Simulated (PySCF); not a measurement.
Structure with atom numbers: `[CH3:1][CH:2]([CH3:3])[CH:4]=[O:5]` (H(Xn): hydrogen on atom n).

GIAO shifts from PySCF 2.14.0 with density-fitted response routines on PBE0-D3(BJ)/def2-TZVP geometries (one conformer, non-relativistic, equivalent nuclei averaged), against TMS at the same level and in the same medium; PCM means IEF-PCM chloroform.

Measured (solution, not stated per compound (mostly CDCl3 or CCl4); Pretsch, Buehlmann, Badertscher, Structure Determination of Organic Compounds, 4th ed. (2009)): C2 41.1, C1/C3 15.5, H(C2) 2.39, H(C1)/H(C3) 1.13 ppm.

Which unscaled values do B97-2/pcSseg-2, gas; WP04/pcSseg-2, PCM; wB97X-D/pcSseg-2, PCM give, and how close are they?

Answers


```csv
atoms,measured,"B97-2/pcSseg-2, gas","WP04/pcSseg-2, PCM","wB97X-D/pcSseg-2, PCM"
C2,41.1,46.5,51.1,48.8
C1/C3,15.5,18.4,19.7,18.6
H(C2),2.39,2.22,2.29,2.22
H(C1)/H(C3),1.13,1.04,1.15,1.11
```

Mean absolute error for 13C: B97-2/pcSseg-2, gas 4.1, WP04/pcSseg-2, PCM 7.1, wB97X-D/pcSseg-2, PCM 5.4 ppm.

Mean absolute error for 1H: B97-2/pcSseg-2, gas 0.13, WP04/pcSseg-2, PCM 0.06, wB97X-D/pcSseg-2, PCM 0.09 ppm.

Wall-clock times with 13 atoms in the input: B97-2/pcSseg-2 NMR shielding, 24 s; WP04/pcSseg-2 NMR shielding, 26 s; wB97X-D/pcSseg-2 NMR shielding, 34 s. They ran on one thread of Arm Neoverse V2. This isn't a like-for-like benchmark. The hosts were shared, so the times are rough.
